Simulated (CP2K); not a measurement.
# C3H3O (SMILES C=C[C]=O) at DFTB2

What is the energy difference between two shapes of C3H3O at DFTB2? 

The calculation is run with CP2K 2026.2.

4 further runs of the same task are left out: 1 that didn't finish, 3 set aside as unsound or not needed.

**1. The system as given**

The species is C3H3O (7 atoms), meant as a doublet with charge 0. As SMILES, `C=C[C]=O`. Geometry: relaxed at GFN2-xTB.

Bond lengths: C1–C2 1.387 Å, C2–C3 1.328 Å, C3–O4 1.168 Å, C1–H5 1.072 Å, C1–H6 1.072 Å, C2–H7 1.084 Å. Angles: C1–C2–C3 127.1°, C2–C3–O4 178.1°, C1–C2–H7 118.9°, C3–C2–H7 113.9°, C2–C1–H5 120.0°, C2–C1–H6 121.2°, H5–C1–H6 118.7°.

**2. Energy and gradient at DFTB2**

molecule.pdb reads:

```
HETATM    1 C    MOL A   1      -0.611   0.867  -0.234  1.00  0.00           C
HETATM    2 C    MOL A   1       0.423  -0.054  -0.149  1.00  0.00           C
HETATM    3 C    MOL A   1       0.418  -1.206   0.511  1.00  0.00           C
HETATM    4 O    MOL A   1       0.445  -2.229   1.073  1.00  0.00           O
HETATM    5 H    MOL A   1      -0.482   1.768  -0.800  1.00  0.00           H
HETATM    6 H    MOL A   1      -1.549   0.697   0.257  1.00  0.00           H
HETATM    7 H    MOL A   1       1.356   0.157  -0.658  1.00  0.00           H
END
```

run.inp reads:

```
&GLOBAL
  PROJECT_NAME run
  RUN_TYPE ENERGY_FORCE
  PRINT_LEVEL MEDIUM
&END GLOBAL

&FORCE_EVAL
  METHOD QS
  &DFT
    MULTIPLICITY 2
    LSD T
    &QS
      METHOD DFTB
      EPS_DEFAULT 1.0E-10
      &DFTB
        SELF_CONSISTENT T
        &PARAMETER
          PARAM_FILE_PATH DFTB/scc
          PARAM_FILE_NAME scc_parameter
          UFF_FORCE_FIELD uff_table
        &END PARAMETER
      &END DFTB
    &END QS
    &POISSON
      PERIODIC NONE
      POISSON_SOLVER ANALYTIC
    &END POISSON
    &SCF
      SCF_GUESS ATOMIC
      EPS_SCF 1.0E-06
      MAX_SCF 50
      &OT
        MINIMIZER DIIS
        PRECONDITIONER FULL_ALL
      &END OT
      &OUTER_SCF
        EPS_SCF 1.0E-06
        MAX_SCF 8
      &END OUTER_SCF
    &END SCF
    &PRINT
      &MOMENTS
        PERIODIC F
        REFERENCE COM
        MAX_MOMENT 1
      &END MOMENTS
      &MO_CUBES
        NLUMO 5
        NHOMO -1
        WRITE_CUBE F
      &END MO_CUBES
      &HIRSHFELD OFF
      &END HIRSHFELD
    &END PRINT
  &END DFT
  &SUBSYS
    &CELL
      ABC 18.9 20 17.9
      PERIODIC NONE
    &END CELL
    &TOPOLOGY
      COORD_FILE_NAME molecule.pdb
      COORD_FILE_FORMAT PDB
      CONN_FILE_FORMAT OFF
      &CENTER_COORDINATES
      &END CENTER_COORDINATES
    &END TOPOLOGY
  &END SUBSYS
  &PRINT
    &FORCES ON
    &END FORCES
  &END PRINT
&END FORCE_EVAL
```

Launch:

```console
$ OMP_NUM_THREADS=1 cp2k.psmp -i run.inp > run.out 2>&1
```

Standard output:

```text
CP2K| version string:                                       CP2K version 2026.2
[...]
 GLOBAL| Method name                                                        CP2K
[...]
 GLOBAL| Run type                                                   ENERGY_FORCE
[...]
                             - Atoms:                                          7
[...]
                             - Spherical basis functions:                     19
[...]
 Number of electrons:                                                         11
[...]
     1 OT DIIS     0.15E+00    0.0     0.22446800        -5.9508635164 -5.95E+00
[...]
    45 OT DIIS     0.15E+00    0.0     0.00000086        -9.5068995829 -8.71E-11
  *** SCF run converged in    45 steps ***
[...]
 TB_DIPOLE| Moment [Debye]          0.65684331      -0.03253671      -0.24838310
 TB_DIPOLE| Derivative [a.u.]       0.00000000       0.00000000       0.00000000
 *** WARNING in qs_scf_post_tb.F:608 :: Printing of MO cube files not ***
 *** implemented for TB methods.                                      ***
 ENERGY| Total FORCE_EVAL ( QS ) energy [hartree]             -9.506899582962710
 FORCES| Atomic forces [hartree/bohr]
 FORCES|   Atom     x               y               z               |f|
 FORCES|      1 -1.15243508E-02  6.92772416E-03  1.00271557E-03   1.34836739E-02
 FORCES|      2  1.30102631E-02  2.25845760E-02 -1.83934425E-02   3.19006073E-02
 FORCES|      3 -4.56420222E-03 -4.07151442E-02  2.50651266E-02   4.80293190E-02
 FORCES|      4  7.44442816E-04  1.65888656E-03 -1.20521260E-03   2.18143007E-03
 FORCES|      5  2.43461091E-03  9.46375893E-03 -6.41230587E-03   1.16879310E-02
 FORCES|      6 -1.07234447E-02 -2.43106784E-03  5.86231345E-03   1.24607012E-02
 FORCES|      7  1.06226808E-02  2.51126642E-03 -5.91919463E-03   1.24171121E-02
 FORCES| Sum     1.04083409E-17  9.36750677E-17 -4.85722573E-17
 FORCES| Total atomic force                                       1.06031203E-16
[...]
```

Run time: 1.4 s. Hardware: 1 thread of Arm Neoverse N1, shared host; peak memory 0.14 GiB.

**3. The distorted shape, same level**

molecule.pdb reads:

```
HETATM    1 C    MOL A   1      -0.667   0.788  -0.225  1.00  0.00           C
HETATM    2 C    MOL A   1       0.503  -0.051  -0.079  1.00  0.00           C
HETATM    3 C    MOL A   1       0.447  -1.120   0.456  1.00  0.00           C
HETATM    4 O    MOL A   1       0.505  -2.188   1.071  1.00  0.00           O
HETATM    5 H    MOL A   1      -0.298   1.835  -0.817  1.00  0.00           H
HETATM    6 H    MOL A   1      -1.390   0.804   0.314  1.00  0.00           H
HETATM    7 H    MOL A   1       1.294   0.182  -0.622  1.00  0.00           H
END
```

job.inp reads:

```
&GLOBAL
  PROJECT_NAME job
  RUN_TYPE ENERGY_FORCE
  PRINT_LEVEL MEDIUM
&END GLOBAL

&FORCE_EVAL
  METHOD QS
  &DFT
    MULTIPLICITY 2
    UNRESTRICTED_KOHN_SHAM T
    &QS
      METHOD DFTB
      EPS_DEFAULT 1.0E-10
      &DFTB
        SELF_CONSISTENT T
        &PARAMETER
          PARAM_FILE_PATH DFTB/scc
          PARAM_FILE_NAME scc_parameter
          UFF_FORCE_FIELD uff_table
        &END PARAMETER
      &END DFTB
    &END QS
    &POISSON
      PERIODIC NONE
      POISSON_SOLVER ANALYTIC
    &END POISSON
    &SCF
      SCF_GUESS ATOMIC
      EPS_SCF 1.0E-06
      MAX_SCF 50
      &OT
        MINIMIZER DIIS
        PRECONDITIONER FULL_ALL
      &END OT
      &OUTER_SCF
        EPS_SCF 1.0E-06
        MAX_SCF 8
      &END OUTER_SCF
    &END SCF
    &PRINT
      &MOMENTS
        PERIODIC F
        REFERENCE COM
        MAX_MOMENT 1
      &END MOMENTS
      &MO_CUBES
        NLUMO 5
        NHOMO -1
        WRITE_CUBE F
      &END MO_CUBES
      &HIRSHFELD OFF
      &END HIRSHFELD
    &END PRINT
  &END DFT
  &SUBSYS
    &CELL
      ABC 18.7 20 17.9
      PERIODIC NONE
    &END CELL
    &TOPOLOGY
      COORD_FILE_NAME molecule.pdb
      COORD_FILE_FORMAT PDB
      CONN_FILE_FORMAT OFF
      &CENTER_COORDINATES
      &END CENTER_COORDINATES
    &END TOPOLOGY
  &END SUBSYS
  &PRINT
    &FORCES ON
    &END FORCES
  &END PRINT
&END FORCE_EVAL
```

Launch:

```console
$ OMP_NUM_THREADS=1 cp2k.psmp job.inp > job.out
```

Standard output:

```text
CP2K| version string:                                       CP2K version 2026.2
[...]
 GLOBAL| Method name                                                        CP2K
[...]
 GLOBAL| Run type                                                   ENERGY_FORCE
[...]
                             - Atoms:                                          7
[...]
                             - Spherical basis functions:                     19
[...]
 Number of electrons:                                                         11
[...]
     1 OT DIIS     0.15E+00    0.0     0.25527123        -5.8885122254 -5.89E+00
[...]
     3 OT DIIS     0.15E+00    0.0     0.00000032        -9.4028975298 -2.43E-09
  *** SCF run converged in     3 steps ***
[...]
 TB_DIPOLE| Moment [Debye]          0.56241232       0.71043087      -0.53372885
 TB_DIPOLE| Derivative [a.u.]       0.00000000       0.00000000       0.00000000
 *** WARNING in qs_scf_post_tb.F:608 :: Printing of MO cube files not ***
 *** implemented for TB methods.                                      ***
 ENERGY| Total FORCE_EVAL ( QS ) energy [hartree]             -9.402897529831353
 FORCES| Atomic forces [hartree/bohr]
 FORCES|   Atom     x               y               z               |f|
 FORCES|      1  2.20579681E-01  6.04592848E-02 -1.75187654E-01   2.88099696E-01
 FORCES|      2 -8.95910149E-02  2.22724678E-01 -7.35160082E-02   2.51072570E-01
 FORCES|      3  3.47850598E-03 -3.50713332E-01  1.87145911E-01   3.97536832E-01
 FORCES|      4 -8.26192163E-03  9.21123348E-02 -5.33523992E-02   1.06768067E-01
 FORCES|      5 -2.91504973E-02 -4.94588275E-02  3.20486823E-02   6.57498681E-02
 FORCES|      6 -1.78277572E-01 -7.98523495E-04  1.36644500E-01   2.24622460E-01
 FORCES|      7  8.12228180E-02  2.56743850E-02 -5.37830321E-02   1.00741922E-01
 FORCES| Sum     0.00000000E+00  2.04697370E-16 -6.93889390E-17
 FORCES| Total atomic force                                       2.16138470E-16
[...]
```

Wall time 1.6 s (1 thread of Arm Neoverse N1, shared host); peak memory 0.14 GiB.

**4. Summary of results**

At DFTB2:

| quantity | value |
| --- | --- |
| first shape: total energy | -9.50690 Eh |
| first shape: dipole moment (from atomic charges alone) | 0.70 D |
| first shape: largest force on an atom | 2.470 eV/Å |
| distorted shape: total energy | -9.40290 Eh |
| distorted shape: dipole moment (from atomic charges alone) | 1.05 D |
| distorted shape: largest force on an atom | 20.442 eV/Å |
| energy change with the atoms displaced | 2.830 eV |

What this shows: With the atoms displaced the energy rises by 2.83 eV (65 kcal/mol). The first shape isn't relaxed at this level, so the change isn't measured from a minimum. The largest force (first shape) is 2.47 eV/Å: the shape isn't a stationary point for this species at this level. The dipole (first shape) comes from point charges on the atoms alone, without atomic dipoles, so it is partial. The dipole (distorted shape) comes from point charges on the atoms alone, without atomic dipoles, so it is partial.
